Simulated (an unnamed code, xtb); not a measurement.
## Loss of CH4: C4H10S → C3H6S + CH4

Species: C4H10S (isobutyl mercaptan) `CC(C)CS`, singlet; C3H6S (allyl mercaptan) `C=CCS`, singlet; CH4 (methane) `C`, singlet. 

Shapes, held fixed at every level: PBE0-D4/def2-TZVP. Flexible molecules stand in one conformer, not always the lowest. Programs: unnamed code, xtb 6.7.1. Electronic energies: no zero-point or thermal term.

| level | kind | ΔE (kJ/mol) | less CCSD(T)/CBS estimate | core time (sum over the molecules) |
| --- | --- | --- | --- | --- |
| GFN1-xTB | semi-empirical | +122.9 | +26.4 | – |
| HF/def2-TZVPP | Hartree–Fock | +66.5 | -30.0 | – |
| r2SCAN-D4/def2-TZVPP | meta-GGA | +97.4 | +0.9 | 21 s |
| B3LYP-D4/def2-TZVPP | global hybrid | +82.2 | -14.3 | 29 s |
| PBE0-D4/def2-TZVPP | global hybrid | +107.5 | +11.0 | 17 s |
| wB97M-V/def2-TZVPP | range-separated hybrid | +98.2 | +1.7 | 49 s |
| CCSD(T)/def2-TZVPP | coupled cluster or CI | +95.4 | -1.1 | 14 min |
| CCSD/def2-TZVPP | coupled cluster or CI | +94.7 | -1.8 | – |
| CCSD(T)/CBS estimate | coupled cluster or CI | +96.5 | 0.0 | 17 min |

The highest level, CCSD(T)/CBS estimate, gives ΔE = +96.5 kJ/mol; the levels span +66.5 to +122.9. The column of differences is taken from that level and isn't an error. No measured value is set beside it here. The CBS estimate extrapolates MP2 from def2-TZVPP and def2-QZVPP and adds CCSD(T) − MP2 in the triple-zeta set, cores frozen. Core time is wall time times threads, on shared x86 and Arm servers, and rough.

Time and hardware: 27 of the runs behind this, on 1 to 4 threads of various AMD EPYC, Arm Neoverse and Intel Xeon processors (where recorded). Of these: PBE0-D4/def2-TZVP vibrational analysis in the unnamed code (2 runs, 5 to 10 atoms), 1.7 to 87 s each on 2 threads. The times give a sense of scale, and aren't a controlled comparison. Some hosts were shared, and the unnamed code was a development build.
